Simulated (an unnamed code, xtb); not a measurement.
Molecule: CHN, net charge 0, triplet state. 
Coordinates optimised at B3LYP-D3(BJ)/def2-TZVP (unnamed code):
```
C
N 1 1.2789
H 1 1.1100 2 120.81
```
Charge 0, spin multiplicity 3.

Harmonic wavenumbers from GFN2-xTB (xtb, at its own minimum), cm⁻¹: 1095, 1866, 2391.

### Question
Give the harmonic wavenumbers at B3LYP-D3(BJ)/def2-TZVP (unnamed code, finite differences of forces, unscaled).

### Answer
1018, 1641, 2840 cm⁻¹. Zero-point energy 7.9 kcal/mol.

### Question
From these and the geometry, give the ideal-gas thermochemistry at 298.15 K and 1 atm (rigid rotor, harmonic oscillator).

### Answer
Point group Cs, rotational symmetry number 1. Rotational constants 662.6, 41.33, 38.9 GHz. S(trans) 35.82, S(rot) 16.36, S(vib) 0.09, S(elec, spin only) 2.18, S 54.5 cal/(mol K). H(298) - H(0) 2.39 kcal/mol; G - E(el) -6.0 kcal/mol.
